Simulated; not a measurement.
Reaction (isomerisation): `C#CCCC` → `C=C=C(C)C`

Calculated with an electronic-structure code (gas phase, PBE0-D4/def2-TZVP geometries, no zero-point term in ΔE). CCSD(T)/CBS adds triple-zeta CCSD(T) − MP2 to the extrapolated MP2 energy (def2 sets, frozen cores). Functionals use def2-TZVPP. One conformer a species, not always the lowest.

```tsv
level	ΔE (kJ/mol)
B97M-V	-32.7
CCSD/def2-TZVPP	-11.2
```

(1) What does CCSD(T)/CBS give? (Estimate.)

Largest T1 diagnostic among the species: 0.011.

Results:

(1) The program gave: -12.5 kJ/mol. The listed levels differ from it by -20.2, 1.3 kJ/mol.

At CCSD(T), def2-SVP lies −3.8 kJ/mol from the extrapolated value and def2-TZVPP −1.1 kJ/mol. From r2SCAN to r2SCAN0 (25 % exact exchange), in def2-TZVPP and without D4, ΔE moves by +5.5 kJ/mol.

CCSD(T)/CBS has its own doubt, a few kJ/mol and more with outer-core shells, so smaller differences from it don't rank the levels.

Wall times of runs on species here (13 atoms): PBE0-D4/def2-TZVPP single point (2 runs), 2.7 to 2.9 s each; CCSD(T)/def2-TZVPP single point (2 runs), 2.9 to 3.2 min each. They ran on 4 threads of Arm Neoverse V1. The hosts were shared, so the times are rough. The program was a development build.
